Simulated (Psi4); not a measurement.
# CH4BCl (SMILES CBCl): HF/cc-pCVQZ (density fitting, sweep point 7)

Aim: the energy change on altering one bond length of CH4BCl at HF/cc-pCVQZ (density fitting, sweep point 7), from 2 runs. The job is set up through a Python script.

Program for the calculation: Psi4 1.11.

## (1) Starting point

CH4BCl: 7 atoms, total charge 0, spin state singlet. As SMILES, `CBCl`. The shape is that of a PBE0-D4/def2-TZVP optimisation.

Bond lengths: C1–B2 1.548 Å, B2–Cl3 1.750 Å, C1–H4 1.090 Å, C1–H5 1.097 Å, C1–H6 1.097 Å, B2–H7 1.194 Å. Angles: C1–B2–Cl3 121.7°, C1–B2–H7 122.7°, Cl3–B2–H7 115.6°, B2–C1–H4 114.9°, B2–C1–H5 109.5°, B2–C1–H6 108.9°, H4–C1–H5 109.3°, H4–C1–H6 109.0°, H5–C1–H6 104.9°.

## (2) The energy at HF/cc-pCVQZ (density fitting, sweep point 7)

Contents of run.py:

```python
import psi4

psi4.set_memory('1600 MB')
psi4.set_num_threads(1)
psi4.set_output_file('ch4bcl.out', False)

m = psi4.geometry("""
0 1
C     -0.618500     0.323300    -0.126800
B      0.777600    -0.313900     0.078200
Cl     0.975400    -1.856900     0.880400
H     -1.454000    -0.274000     0.237800
H     -0.767500     0.541800    -1.191000
H     -0.637600     1.302900     0.367500
H      1.785800     0.208800    -0.291700
symmetry c1
""")

psi4.set_options({
    'basis': 'cc-pCVQZ',
    'reference': 'rhf',
    'puream': True,
    'scf_type': 'df',
})

energy_value, wavefunction = psi4.energy("scf", molecule=m, return_wfn=True)
print(f'total energy {energy_value:.8f} hartree = {energy_value * 27.211386:.5f} eV')
```

Run with:

```console
$ python run.py
```

ch4bcl.out:

```text
[...]
  Running in c1 symmetry.
[...]
  Nuclear repulsion =   83.586605246214631
[...]
  Multiplicity = 1
[...]
  Nalpha       = 16
  Nbeta        = 16
[...]
    Number of basis functions: 397
[...]
   @DF-RHF iter   1:  -524.38259490189921   -5.63953e-01   1.04924e-03 DIIS/ADIIS
[...]
   @DF-RHF iter   7:  -524.47431967188061   -5.85819e-07   5.83701e-07 DIIS
[...]
    Orbital Energies [Eh]
    ---------------------
    Doubly Occupied:
       1A   -104.827849     2A    -11.209374     3A    -10.555130
       4A     -8.021816     5A     -8.021086     6A     -8.020806
       7A     -7.652619     8A     -1.108577     9A     -0.963477
      10A     -0.674455    11A     -0.594042    12A     -0.562670
      13A     -0.532213    14A     -0.504748    15A     -0.475210
      16A     -0.432118
[...]
  @DF-RHF Final Energy:  -524.47431967188061
   => Energetics <=
    Nuclear Repulsion Energy =             83.5866052462146314
    One-Electron Energy =                -887.8096300286824771
    Two-Electron Energy =                 279.7487051105872524
    Total Energy =                       -524.4743196718806075
[...]
 Multipole Moments:
 ------------------------------------------------------------------------------------
     Multipole            Electronic (a.u.)      Nuclear  (a.u.)        Total (a.u.)
 ------------------------------------------------------------------------------------
 L = 1.  Multiply by 2.5417464519 to convert [e a0] to [Debye]
 Dipole X            :          3.4250638           -3.6769327           -0.2518689
 Dipole Y            :         -5.0746757            5.5696804            0.4950047
 Dipole Z            :          2.3528411           -2.5899779           -0.2371368
 Magnitude           :                                                    0.6039051
[...]
```

The script printed:

```text
total energy -524.47431967 hartree = -14271.67316 eV
```

Run time: 11 s. Hardware: 1 thread of AMD EPYC 7R43 (Zen 3), shared host; peak memory 0.76 GiB.

## (3) The distorted shape

Contents of calc.py:

```python
import psi4

psi4.set_memory(1600000000)
psi4.set_num_threads(1)
psi4.set_output_file('psi4.out', False)

molecule = psi4.geometry("""
0 1
C     -0.588698     0.279597     0.086056
B      0.807402    -0.357603     0.291056
Cl     1.005202    -1.900603     1.093256
H     -1.424198    -0.317703     0.450656
H     -0.767500     0.541800    -1.191000
H     -0.607798     1.259197     0.580356
H      1.815602     0.165097    -0.078844
symmetry c1
""")

psi4.set_options({
    'basis': 'cc-pCVQZ',
    'puream': True,
    'scf_type': 'df',
})

E = psi4.energy('scf')
print('E =', round(E, 9))
```

Run with:

```console
$ python calc.py
```

psi4.out:

```text
[...]
  Running in c1 symmetry.
[...]
  Nuclear repulsion =   82.843254642682624
[...]
  Multiplicity = 1
[...]
  Nalpha       = 16
  Nbeta        = 16
[...]
    Number of basis functions: 397
[...]
   @DF-RHF iter   1:  -524.35884080706569   -6.42476e-01   1.02053e-03 ADIIS/DIIS
[...]
   @DF-RHF iter   7:  -524.45203611888439   -6.22906e-07   5.95191e-07 DIIS
[...]
    Orbital Energies [Eh]
    ---------------------
    Doubly Occupied:
       1A   -104.829240     2A    -11.234041     3A    -10.556497
       4A     -8.023183     5A     -8.022446     6A     -8.022171
       7A     -7.654323     8A     -1.109771     9A     -0.948354
      10A     -0.674218    11A     -0.592881    12A     -0.539511
      13A     -0.532815    14A     -0.494780    15A     -0.473025
      16A     -0.433390
[...]
  @DF-RHF Final Energy:  -524.45203611888439
   => Energetics <=
    Nuclear Repulsion Energy =             82.8432546426826235
    One-Electron Energy =                -886.3094614023475515
    Two-Electron Energy =                 279.0141706407805486
    Total Energy =                       -524.4520361188843935
[...]
 Multipole Moments:
 ------------------------------------------------------------------------------------
     Multipole            Electronic (a.u.)      Nuclear  (a.u.)        Total (a.u.)
 ------------------------------------------------------------------------------------
 L = 1.  Multiply by 2.5417464519 to convert [e a0] to [Debye]
 Dipole X            :          3.4573773           -3.7039602           -0.2465828
 Dipole Y            :         -5.1304309            5.6093147            0.4788838
 Dipole Z            :          2.6125800           -2.7830173           -0.1704374
 Magnitude           :                                                    0.5649616
[...]
```

The script printed:

```text
E = -524.452036119
```

Wall time 12 s (1 thread of AMD EPYC 7R43 (Zen 3), shared host); peak memory 0.76 GiB.

## (4) Results

Level: HF/cc-pCVQZ (density fitting, sweep point 7).

| quantity | value |
| --- | --- |
| first shape: total energy | -524.47432 Eh |
| first shape: dipole moment | 1.53 D |
| first shape: HOMO energy | -11.76 eV |
| first shape: LUMO energy | 2.40 eV |
| first shape: HOMO–LUMO gap | 14.16 eV |
| distorted shape: total energy | -524.45204 Eh |
| distorted shape: dipole moment | 1.44 D |
| distorted shape: HOMO energy | -11.79 eV |
| distorted shape: LUMO energy | 2.29 eV |
| distorted shape: HOMO–LUMO gap | 14.09 eV |
| energy change with the C1–H5 bond stretched from 1.097 to 1.316 Å | 0.606 eV |

**Reading.** With the C1–H5 bond stretched from 1.097 to 1.316 Å the energy rises by 0.61 eV (14.0 kcal/mol). The first shape isn't relaxed at this level, so the change isn't measured from a minimum.
